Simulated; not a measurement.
# A barrier at the coupled-cluster level

Start structure (CH$_{8}$OSi, closed shell), relaxed at PBE0-D4/def2-TZVP:

```xyz
11
angstrom
Si -0.9354 0.5492 0.3332
C 0.2067 -0.5469 1.3197
H -1.5484 -0.1902 -0.8066
H -2.0466 1.0725 1.1749
H -0.2097 1.7242 -0.2277
H 0.5124 -0.5880 -2.3752
O 1.3501 -0.3343 -1.9797
H -0.3343 -1.4029 1.7289
H 1.0078 -0.9136 0.6751
H 0.6502 0.0038 2.1521
H 1.3469 0.6261 -1.9950
```

The step: CH₆Si ([CH3][SiH3]) + H₂O → SiH₄O ([OH][SiH3]) + CH₄; bonds formed: Si1–O7, C2–H6; bonds broken: Si1–C2, H6–O7. Basis: def2-TZVPP and def2-QZVPP; cores frozen in the correlated methods. Extrapolation: Hartree–Fock as exp(−7.88 √X), correlation as X^−2.97. Energies below are by CCSD(T) at an estimated basis limit (MP2 extrapolated from triple and quadruple zeta, plus CCSD(T) − MP2 in triple zeta).

(1) What are the electronic barrier and the energy of the step, from the start structure to the end structure? (An estimate is asked for; the value comes from the calculation.)

The T1 diagnostic stays at or below 0.012.

Answers

(1) By the calculation: Barrier 50.44 kcal/mol; step energy -20.23 kcal/mol (downhill); reverse barrier, their difference, 70.67 kcal/mol. Barrier and step energy count from the start structure, the reverse barrier from the end structure.

The saddle point: One imaginary mode of 1303i cm⁻¹.
```
  pair  start (Å)  saddle (Å)  end (Å)
Si1–O7       3.37        1.89     1.65
 C2–H6       3.71        1.44     1.09
Si1–C2       1.87        2.20     3.84
 H6–O7       0.96        1.17     2.77
```

Zero-point energy (harmonic, PBE0-D4): ZPE is 52.74 kcal/mol at the start and 51.36 kcal/mol at the saddle, so the barrier goes from 50.44 to 49.05 kcal/mol.

Labels in which every atom is bracketed show which atoms are joined, not bond orders.

For scale, one of the runs: CCSD(T)/def2-TZVPP, 216 basis functions (an equivalent command: `dft run in.yaml --threads 4`). The run took 43 s on 4 CPU threads (shared host), with 3.2 GiB of host memory at its peak.
